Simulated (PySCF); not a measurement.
2-chlorothiophene, C₄H₃ClS.
Geometry (PBE0-D3(BJ)/def2-SVP, Å), atoms numbered from 1 in this order:
```
atom  x, y, z in Å
Cl1    2.731    0.622   -1.024
C2     1.133    0.387   -0.461
C3     0.593   -0.769    0.041
C4    -0.770   -0.595    0.411
C5    -1.227    0.675    0.182
S6    -0.006    1.685   -0.486
H7     1.158   -1.696    0.135
H8    -1.390   -1.387    0.831
H9    -2.221    1.078    0.371
```

Computed with PySCF at CAM-B3LYP/def2-SVPD, non-relativistic, on one gas-phase PBE0-D3(BJ)/def2-SVP geometry that isn't relaxed in the solvent. The solvent is an IEF-PCM continuum (Bondi radii, 1.10 Å for H, scaled by 1.2), and excitations are vertical TDDFT with non-equilibrium linear response and a frozen core. Specific hydrogen bonds and non-electrostatic terms are outside this model.

Gas-phase singlets (H = HOMO, L = LUMO):

| state | E (eV) | λ (nm) | f | leading configurations |
| --- | --- | --- | --- | --- |
| S1 | 5.409 | 229 | 0.140 | H→L 96% |
| S2 | 5.889 | 211 | 0.084 | H-1→L 82%, H→L+5 14% |
| S3 | 5.958 | 208 | 0.000 | H→L+1 67%, H→L+3 18% |
| S4 | 6.207 | 200 | 0.000 | H→L+3 55%, H→L+2 16% |
| S5 | 6.358 | 195 | 0.000 | H-1→L+1 62%, H-1→L+3 19% |

Q: How does the list change in chloroform (ε = 4.711)?

A: 
```
state  E (eV)  λ (nm)      f    leading configurations  change by rank (eV)
   S1   5.352     232  0.186                   H→L 96%               -0.057
   S2   5.836     212  0.137      H-1→L 86%, H→L+5 10%               -0.053
   S3   6.006     206  0.000      H→L+1 62%, H→L+3 18%               +0.048
   S4   6.206     200  0.000      H→L+3 50%, H→L+1 20%               -0.001
   S5   6.388     194  0.000  H-1→L+1 53%, H-1→L+3 18%               +0.030
```

Q: Give the list for acetone (ε = 20.49), n² = 1.85.

A: 
```
state  E (eV)  λ (nm)      f    leading configurations  change by rank (eV)
   S1   5.366     231  0.178                   H→L 96%               -0.043
   S2   5.851     212  0.129       H-1→L 86%, H→L+5 9%               -0.038
   S3   6.022     206  0.000      H→L+1 55%, H→L+3 19%               +0.064
   S4   6.211     200  0.000      H→L+3 50%, H→L+1 25%               +0.004
   S5   6.409     193  0.000  H-1→L+1 44%, H-1→L+2 21%               +0.051
```

Q: The ground-state energy changes by -0.110 eV from gas to acetone. By how much does the total energy of gas-phase S1 change?

A: E(S1) = E(S0) + excitation energy, so it changes by -0.110 − 0.043 = -0.153 eV: it is lowered more than the ground state, which is what a red shift means. This is the vertical state, with the slow part of the continuum still set for S0.

Q: How do the frontier levels move from gas to acetone?

A: 
```tsv
orbital	gas (eV)	solvent (eV)	change (eV)	Löwdin shares, gas	Löwdin shares, solvent
LUMO+2	1.31	1.33	+0.02	S6 35 %, Cl1 35 %, C3 8 %, C2 7 %	S6 51 %, Cl1 16 %, C2 7 %, C3 7 %
LUMO+1	1.08	1.19	+0.11	S6 65 %, H9 8 %, Cl1 7 %, C5 7 %	S6 52 %, Cl1 28 %, C2 7 %, C5 5 %
LUMO	0.21	0.27	+0.06	S6 23 %, C2 21 %, C5 20 %, C4 12 %	S6 23 %, C2 21 %, C5 19 %, C3 13 %
HOMO	-8.08	-8.04	+0.04	C5 24 %, C2 23 %, Cl1 19 %, C4 14 %	C5 24 %, C2 23 %, Cl1 18 %, C4 14 %
HOMO-1	-8.88	-8.82	+0.06	S6 44 %, C3 20 %, C4 17 %, C2 9 %	S6 43 %, C3 20 %, C4 17 %, C2 9 %
HOMO-2	-10.60	-10.64	-0.04	Cl1 73 %, C2 10 %, S6 7 %, C3 4 %	Cl1 71 %, C2 10 %, S6 8 %, C3 5 %
HOMO-3	-11.29	-11.33	-0.04	Cl1 53 %, C5 13 %, C2 11 %, C4 9 %	Cl1 52 %, C5 13 %, C2 11 %, C4 9 %
```

The HOMO–LUMO gap goes from 8.29 to 8.31 eV. Rows go by rank; for LUMO+1 and LUMO+2 the atom shares or the degeneracy differ between the runs, so the row needn't follow one orbital.

Time and hardware: 3 timed runs behind this (TDDFT CAM-B3LYP/def2-SVPD; inputs of 9 atoms) took 34 to 51 s of wall time each, on one thread of Arm Neoverse V2 (where recorded). Some hosts were shared with other jobs.
